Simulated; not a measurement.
The cluster C4, relaxed as a quintet with UKS PBE-D4/def2-TZVP, starting from the PBE-D4/def2-TZVP geometry of the neutral singlet. Force threshold 0.02 eV/Å.

At PBE-D4/def2-TZVP a singlet of charge 0 lies 2.43 eV below the quintet, each at its own geometry. The structure comes from a short search, and lower isomers may exist.

Start:

Cartesian coordinates in Å:
```
C 0.416 -0.068 -0.624
C -0.416 0.067 0.624
C 1.037 0.122 0.679
C -1.037 -0.122 -0.679
```

Estimate the energy that the relaxation releases and the steps that it takes.

22.5 kcal/mol, in 7 steps; 4.4 s on 4 threads of Arm Neoverse V1 on a shared host. No frequencies were taken in this run, so the end may be a saddle point.

Does the start keep its bonding and symmetry?

By distances, no bond broke or formed. The bond that changes most is C1–C2, from 1.51 to 1.69 Å (atoms count from 1). Point group D2h at the start, C2v at the end, both within 0.05 Å.

Predict the relaxed structure.


```xyz
4

C     0.4716   -0.1911   -0.6860
C    -0.4641   -0.0389    0.7160
C     0.9111    0.2228    0.5839
C    -0.9186    0.0072   -0.6139
```
Bond lengths: 5 × C–C 1.41 to 1.69 Å.
